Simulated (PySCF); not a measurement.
# CH2LiO2: the cost of one run

Computed with PySCF 2.14.0; each step states its level. No surroundings beyond the atoms listed, unless a continuum is named. Atoms count from 0, parts from 1.

### Step 1. Starting point

6 atoms, charge 1, multiplicity 1; geometry: GFN1-xTB. Parts: 1 = atom 0, `[Li+]`, charge 1; 2 = atoms 1–5, `O=CO`, charge 0.

### Step 2. Relaxing the molecule at PBE0-D3(BJ)/def2-SVPD

What the job is given:

```
{"job": {"xc": "PBE0", "basis": "def2-SVPD", "d3": "d3bj", "grid": 2, "kind": "geom", "shake": 0.01}, "charge": 1, "multiplicity": 1, "parts": [{"atoms": "0-0", "charge": 1, "multiplicity": 1}, {"atoms": "1-5", "charge": 0, "multiplicity": 1}]}
Li    -0.398229    -0.377064    -0.173079
O     -2.129689    -3.736250    -0.241471
C     -2.255136    -2.569648    -0.773211
O     -1.450477    -1.624907    -0.535016
H     -1.382304    -3.850232     0.373136
H     -3.091965    -2.484463    -1.462944
```

The run is started by

```bash
$ OMP_NUM_THREADS=1 python cluster_run.py task.json out
```

This one command runs all jobs of the session in turn.

Q: Estimate the wall time and peak memory of this first job on 1 thread of Arm Neoverse N1, shared host.

About 43 s, with a peak of 0.44 GiB.
